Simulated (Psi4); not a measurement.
# BLYP/cc-pVTZ run of CS2 (carbon disulfide)

What is the energy change on altering one bond length of CS2 (carbon disulfide) at BLYP/cc-pVTZ? 

The results are computed with Psi4 1.11.

1 further run of the same task is left out (it didn't finish).

### Step 1. The structure to begin with

The species is CS2 (3 atoms), meant as a singlet with charge 0. SMILES: `S=C=S`. Geometry: relaxed at PBE0-D4/def2-TZVP.

Bond lengths: S1–C2 1.548 Å, C2–S3 1.548 Å. Angles: S1–C2–S3 180.0°.

### Step 2. Energy and gradient at BLYP/cc-pVTZ

The input, input.json:

```json
{
  "schema_name": "qcschema_input",
  "schema_version": 1,
  "molecule": {
    "schema_name": "qcschema_molecule",
    "schema_version": 2,
    "symbols": ["S", "C", "S"],
    "geometry": [2.56435835, -0.29479728, 1.37779932, 0.0, 0.0, 0.0, -2.56435835, 0.29479728, -1.37779932],
    "molecular_charge": 0,
    "molecular_multiplicity": 1,
    "fix_symmetry": "c1"
  },
  "driver": "gradient",
  "model": {
    "method": "blyp",
    "basis": "cc-pVTZ"
  },
  "keywords": {
    "puream": true,
    "e_convergence": 1e-09,
    "d_convergence": 1e-08,
    "scf_type": "pk",
    "dft_radial_points": 99,
    "dft_spherical_points": 590,
    "scf_properties": ["MAYER_INDICES", "WIBERG_LOWDIN_INDICES", "MULLIKEN_CHARGES"]
  }
}
```

Started as:

```
$ psi4 --qcschema input.json -n 1 --memory 1600MB
```

stdout, cut to the lines that bear on the results:

```text
[...]
  Running in c1 symmetry.
[...]
  Nuclear repulsion =  109.366273409280936
[...]
  Multiplicity = 1
[...]
  Nalpha       = 19
  Nbeta        = 19
[...]
    Number of basis functions: 98
[...]
   @RKS iter   1:  -834.24290608559215    1.84854e-01   7.95915e-03 ADIIS/DIIS
[...]
   @RKS iter  10:  -834.53780744605399   -3.52429e-12   1.03887e-09 DIIS
[...]
    Orbital Energies [Eh]
    ---------------------
    Doubly Occupied:
       1A    -88.173653     2A    -88.173648     3A    -10.018891
       4A     -7.707121     5A     -7.707114     6A     -5.736609
       7A     -5.736608     8A     -5.732393     9A     -5.732393
      10A     -5.732392    11A     -5.732392    12A     -0.778723
      13A     -0.698679    14A     -0.454244    15A     -0.382969
      16A     -0.345358    17A     -0.345358    18A     -0.241556
      19A     -0.241556
[...]
  @RKS Final Energy:  -834.53780744605399
   => Energetics <=
    Nuclear Repulsion Energy =            109.3662734092809359
    One-Electron Energy =               -1368.0378907487718152
    Two-Electron Energy =                 480.8488733133647202
    DFT Exchange-Correlation Energy =     -56.7150634199278230
    Empirical Dispersion Energy =           0.0000000000000000
    VV10 Nonlocal Energy =                  0.0000000000000000
    Total Energy =                       -834.5378074460539892
[...]
 Multipole Moments:
 ------------------------------------------------------------------------------------
     Multipole            Electronic (a.u.)      Nuclear  (a.u.)        Total (a.u.)
 ------------------------------------------------------------------------------------
 L = 1.  Multiply by 2.5417464519 to convert [e a0] to [Debye]
 Dipole X            :          0.0000000            0.0000000            0.0000000
 Dipole Y            :          0.0000000            0.0000000            0.0000000
 Dipole Z            :         -0.0000000            0.0000000           -0.0000000
 Magnitude           :                                                    0.0000000
[...]
  Mulliken Charges: (a.u.)
   Center  Symbol    Alpha    Beta     Spin     Total
       1     S     7.98072  7.98072  0.00000  0.03857
       2     C     3.03857  3.03857  0.00000 -0.07713
       3     S     7.98072  7.98072  0.00000  0.03857
   Total alpha = 19.00000, Total beta = 19.00000, Total charge = -0.00000
  Mayer Bond Indices:
[...]
  -Total Gradient:
     Atom            X                  Y                   Z
    ------   -----------------  -----------------  -----------------
       1       -0.023139181141     0.000000000000    -0.000000000000
       2       -0.000000000442    -0.000000000000     0.000000000000
       3        0.023139181583     0.000000000000    -0.000000000000
[...]
```

The result, in JSON:

```text
{
 "driver": "gradient",
 "model": {
  "method": "blyp",
  "basis": "cc-pVTZ"
 },
 "success": true,
 "return_result": [-0.02313918114109592, 1.1107633906037105e-14, -2.1459192723120025e-14, -4.417425665821676e-10, -2.0865725015123022e-14, 7.316490202019014e-15, 0.023139181582528978, 3.295047984856896e-13, -3.549739329898998e-14],
 "properties": {
  "calcinfo_nbasis": 98,
  "calcinfo_nmo": 98,
  "calcinfo_nalpha": 19,
  "calcinfo_nbeta": 19,
  "calcinfo_natom": 3,
  "nuclear_repulsion_energy": 109.36627340928094,
  "return_energy": -834.537807446054,
  "return_gradient": [-0.02313918114109592, 1.1107633906037105e-14, -2.1459192723120025e-14, -4.417425665821676e-10, -2.0865725015123022e-14, 7.316490202019014e-15, 0.023139181582528978, 3.295047984856896e-13, -3.549739329898998e-14],
  "scf_one_electron_energy": -1368.0378907487718,
  "scf_two_electron_energy": 480.8488733133647,
  "scf_xc_energy": -56.71506341992782,
  "scf_dipole_moment": [6.409272234463192e-09, 1.2510447459368954e-14, -1.851594542219545e-14],
  "scf_total_energy": -834.537807446054,
  "scf_total_gradient": [-0.02313918114109592, 1.1107633906037105e-14, -2.1459192723120025e-14, -4.417425665821676e-10, -2.0865725015123022e-14, 7.316490202019014e-15, 0.023139181582528978, 3.295047984856896e-13, -3.549739329898998e-14],
  "scf_iterations": 10
 }
}
```

Run time: 26 s. Hardware: 1 thread of Intel Xeon 6975P-C (Granite Rapids), shared host; peak memory 1 GiB.

### Step 3. The distorted shape at the same level

The input, input.in:

```
memory 1600 mb

molecule {
  0 1
  S      1.560553    -0.179400     0.838467
  C      0.000000     0.000000     0.000000
  S     -1.357000     0.156000    -0.729100
  units angstrom
  symmetry c1
}

set {
  basis                cc-pVTZ
  puream               true
  e_convergence        1e-09
  d_convergence        1e-08
  scf_type             pk
  dft_radial_points    99
  dft_spherical_points 590
}

result, w = gradient("blyp", return_wfn=True)
oeprop(w, "MAYER_INDICES", "WIBERG_LOWDIN_INDICES", "LOWDIN_CHARGES")
```

Started as:

```
$ psi4 -i input.in -o input.out -n 1
```

input.out, cut to the lines that bear on the results:

```text
[...]
  Running in c1 symmetry.
[...]
  Nuclear repulsion =  102.034540637971560
[...]
  Multiplicity = 1
[...]
  Nalpha       = 19
  Nbeta        = 19
[...]
    Number of basis functions: 98
[...]
   @RKS iter   1:  -834.28006466122315   -8.38295e-02   6.97977e-03 ADIIS/DIIS
[...]
   @RKS iter  12:  -834.51370777793977   -2.61480e-11   8.88200e-09 DIIS
[...]
    Orbital Energies [Eh]
    ---------------------
    Doubly Occupied:
       1A    -88.197547     2A    -88.179400     3A    -10.044714
       4A     -7.730153     5A     -7.705381     6A     -5.759264
       7A     -5.755781     8A     -5.755781     9A     -5.738123
      10A     -5.730108    11A     -5.730108    12A     -0.769494
      13A     -0.663397    14A     -0.469718    15A     -0.378158
      16A     -0.334781    17A     -0.334781    18A     -0.237821
      19A     -0.237821
[...]
  @RKS Final Energy:  -834.51370777793977
   => Energetics <=
    Nuclear Repulsion Energy =            102.0345406379715598
    One-Electron Energy =               -1353.2435226328593671
    Two-Electron Energy =                 473.2926608280718028
    DFT Exchange-Correlation Energy =     -56.5973866111237882
    Empirical Dispersion Energy =           0.0000000000000000
    VV10 Nonlocal Energy =                  0.0000000000000000
    Total Energy =                       -834.5137077779397714
[...]
 Multipole Moments:
 ------------------------------------------------------------------------------------
     Multipole            Electronic (a.u.)      Nuclear  (a.u.)        Total (a.u.)
 ------------------------------------------------------------------------------------
 L = 1.  Multiply by 2.5417464519 to convert [e a0] to [Debye]
 Dipole X            :          0.0000001            0.0000000            0.0000001
 Dipole Y            :          0.0000001            0.0000000            0.0000001
 Dipole Z            :         -0.4632692            0.0009684           -0.4623008
 Magnitude           :                                                    0.4623008
[...]
  -Total Gradient:
     Atom            X                  Y                   Z
    ------   -----------------  -----------------  -----------------
       1        0.000000005564     0.000000005862     0.102756069274
       2       -0.000000010126    -0.000000010667    -0.112297431831
       3        0.000000004564     0.000000004808     0.009541044644
[...]
```

Wall time 26 s (1 thread of Intel Xeon 6975P-C (Granite Rapids), shared host); peak memory 0.99 GiB.

### Step 4. What came out

At BLYP/cc-pVTZ:

| quantity | value |
| --- | --- |
| first shape: total energy | -834.53781 Eh |
| first shape: dipole moment | 0.00 D |
| first shape: HOMO energy | -6.57 eV |
| first shape: LUMO energy | -2.55 eV |
| first shape: HOMO–LUMO gap | 4.02 eV |
| first shape: largest force on an atom | 1.190 eV/Å |
| distorted shape: total energy | -834.51371 Eh |
| distorted shape: dipole moment | 1.18 D |
| distorted shape: HOMO energy | -6.47 eV |
| distorted shape: LUMO energy | -3.10 eV |
| distorted shape: HOMO–LUMO gap | 3.37 eV |
| distorted shape: largest force on an atom | 5.775 eV/Å |
| energy change with the S1–C2 bond stretched from 1.548 to 1.781 Å | 0.656 eV |

What this shows: With the S1–C2 bond stretched from 1.548 to 1.781 Å the energy rises by 0.66 eV (15.1 kcal/mol). The first shape isn't relaxed at this level, so the change isn't measured from a minimum. The largest force (first shape) is 1.19 eV/Å: the shape isn't a stationary point for this species at this level. Mulliken charges (first shape) run from -0.08 on C2 to +0.04 on S1; they depend strongly on the basis.
